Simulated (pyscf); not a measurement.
# Routes from formic acid (O=CH–OH) + hydrogen (H₂)

Candidate steps break at most two bonds and form at most two. Each was searched with GFN2-xTB (tblite) first. PySCF, gas phase, ωB97X-D3(BJ)/def2-SVP geometries. Energies: ωB97M-D3(BJ)/def2-TZVP, kcal/mol, from the separated reactants, singlet surface; ΔG‡ with ideal gas, 1 atm, RRHO with modes under 100 cm⁻¹ raised to 100, one conformer, R ln 2 for chiral ones without a mode under 150 cm⁻¹.

```csv
products,type,ΔE‡,ΔE,ΔG‡ 298 K,ΔG‡ 900 K,ν‡ (cm⁻¹)
H₂C=O + H₂O,four-centre exchange,68.3,+6.6,76.9,94.4,1851i
HO–CH₂–OH,addition across a multiple bond or ene-type step,71.5,-8.9,80.4,98.4,2408i
```

Row 2: On the product side the descent ends in a point that may be a rotor saddle (no frequency run), 2.9 kcal/mol over the lowest minimum found and 79.1 kcal/mol under the saddle at ωB97X-D3(BJ)/def2-TZVP. 

Plain bond fissions and candidates not yet searched are not listed, and one of them may be faster. Each barrier is that of the saddle found; lower ones may exist.
